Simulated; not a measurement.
Born–Oppenheimer molecular dynamics of CH6AlF (9 atoms, charge 0, multiplicity 1). It starts from a rough guess of a transition structure, not a stationary point.

Theory: UKS PBE-D4/6-31G*.

```
ensemble                      : NVE (velocity Verlet)
time step                     : 0.5 fs
steps asked                   : 150
starting velocities drawn for : 600 K
seed                          : 209344
```

Frames 1 fs apart, positions in Å.

Velocities at 35.0 fs (Å/ps):

```
Al -9.14 -0.93 4.75
C -10.49 24.67 -4.45
H 7.57 -0.77 16.12
H 3.36 -32.16 27.18
H 30.24 75.55 -29.59
F 20.18 -15.95 -5.79
H -26.75 -11.96 -2.63
H 3.53 -13.90 -39.76
H -28.64 14.82 63.70
```

```xyz
9
Properties=species:S:1:pos:R:3 time_fs=35.0 energy_less_start_eV=-1.659 T=2431
Al -0.080 -1.171 0.162
C -0.266 1.484 -0.169
H -1.151 -1.397 -0.912
H -0.236 -1.067 1.692
H 0.701 1.393 -0.657
F 1.513 -1.284 -0.335
H -0.090 1.131 0.838
H -1.187 1.001 -0.449
H -0.514 2.562 0.042
9
Properties=species:S:1:pos:R:3 time_fs=36.0 energy_less_start_eV=-1.665 T=2438
Al -0.088 -1.172 0.167
C -0.276 1.510 -0.173
H -1.148 -1.399 -0.899
H -0.234 -1.099 1.723
H 0.729 1.468 -0.690
F 1.533 -1.300 -0.341
H -0.115 1.118 0.840
H -1.185 0.986 -0.495
H -0.541 2.574 0.103
9
Properties=species:S:1:pos:R:3 time_fs=37.0 energy_less_start_eV=-1.593 T=2359
Al -0.097 -1.173 0.172
C -0.286 1.536 -0.176
H -1.152 -1.403 -0.893
H -0.234 -1.132 1.758
H 0.745 1.541 -0.726
F 1.553 -1.316 -0.346
H -0.137 1.103 0.847
H -1.181 0.972 -0.551
H -0.568 2.580 0.158
9
Properties=species:S:1:pos:R:3 time_fs=38.0 energy_less_start_eV=-1.490 T=2247
Al -0.104 -1.174 0.177
C -0.295 1.562 -0.177
H -1.165 -1.409 -0.894
H -0.235 -1.165 1.794
H 0.741 1.612 -0.757
F 1.572 -1.331 -0.352
H -0.155 1.088 0.852
H -1.170 0.965 -0.614
H -0.593 2.579 0.205
9
Properties=species:S:1:pos:R:3 time_fs=39.0 energy_less_start_eV=-1.412 T=2160
Al -0.111 -1.175 0.182
C -0.304 1.588 -0.178
H -1.186 -1.416 -0.902
H -0.239 -1.198 1.827
H 0.716 1.680 -0.779
F 1.590 -1.347 -0.357
H -0.169 1.074 0.851
H -1.149 0.970 -0.679
H -0.620 2.573 0.243
9
Properties=species:S:1:pos:R:3 time_fs=40.0 energy_less_start_eV=-1.378 T=2123
Al -0.116 -1.176 0.187
C -0.312 1.613 -0.179
H -1.212 -1.424 -0.913
H -0.243 -1.230 1.854
H 0.670 1.745 -0.791
F 1.607 -1.363 -0.362
H -0.178 1.062 0.840
H -1.118 0.988 -0.744
H -0.648 2.566 0.272
9
Properties=species:S:1:pos:R:3 time_fs=41.0 energy_less_start_eV=-1.363 T=2105
Al -0.120 -1.177 0.193
C -0.320 1.637 -0.179
H -1.241 -1.432 -0.927
H -0.249 -1.262 1.873
H 0.610 1.806 -0.792
F 1.623 -1.378 -0.367
H -0.181 1.052 0.817
H -1.077 1.021 -0.803
H -0.679 2.558 0.293
9
Properties=species:S:1:pos:R:3 time_fs=42.0 energy_less_start_eV=-1.311 T=2047
Al -0.123 -1.178 0.198
C -0.328 1.659 -0.179
H -1.269 -1.438 -0.939
H -0.256 -1.292 1.883
H 0.545 1.864 -0.786
F 1.637 -1.393 -0.371
H -0.180 1.045 0.782
H -1.029 1.068 -0.856
H -0.716 2.555 0.308
9
Properties=species:S:1:pos:R:3 time_fs=43.0 energy_less_start_eV=-1.200 T=1925
Al -0.126 -1.180 0.203
C -0.337 1.680 -0.178
H -1.294 -1.443 -0.948
H -0.263 -1.320 1.883
H 0.487 1.923 -0.777
F 1.650 -1.408 -0.375
H -0.172 1.040 0.738
H -0.981 1.125 -0.902
H -0.758 2.555 0.318
9
Properties=species:S:1:pos:R:3 time_fs=44.0 energy_less_start_eV=-1.088 T=1803
Al -0.127 -1.182 0.208
C -0.347 1.700 -0.176
H -1.315 -1.446 -0.952
H -0.270 -1.346 1.873
H 0.449 1.986 -0.772
F 1.661 -1.423 -0.378
H -0.158 1.035 0.689
H -0.938 1.188 -0.942
H -0.806 2.559 0.323
9
Properties=species:S:1:pos:R:3 time_fs=45.0 energy_less_start_eV=-1.041 T=1751
Al -0.127 -1.185 0.213
C -0.358 1.719 -0.174
H -1.329 -1.446 -0.949
H -0.278 -1.368 1.855
H 0.437 2.055 -0.772
F 1.670 -1.437 -0.381
H -0.138 1.029 0.639
H -0.905 1.251 -0.979
H -0.858 2.565 0.324
9
Properties=species:S:1:pos:R:3 time_fs=46.0 energy_less_start_eV=-1.034 T=1742
Al -0.126 -1.188 0.218
C -0.371 1.738 -0.172
H -1.336 -1.442 -0.940
H -0.286 -1.388 1.830
H 0.447 2.131 -0.772
F 1.678 -1.451 -0.383
H -0.111 1.020 0.593
H -0.885 1.310 -1.016
H -0.913 2.570 0.321
```

Of the whole run (75 fs, mean temperature of the second half 1953 K): The conserved energy stayed within 0.29 meV per atom of its start (net change -0.11 meV per atom), so the integration is sound. The system heated up, since it started high on the potential surface and ran downhill. A run of 0.075 ps of so small a system gives no equilibrium averages. The orbitals stay closed-shell, which can raise the energy where a bond breaks towards radicals; this wasn't checked here.

The run took 9.1 min on 1 thread of Intel(R) Xeon(R) Platinum 8259CL CPU @ 2.50GHz (Skylake/Cascade Lake), with other jobs on the host, peak memory 0.16 GiB.
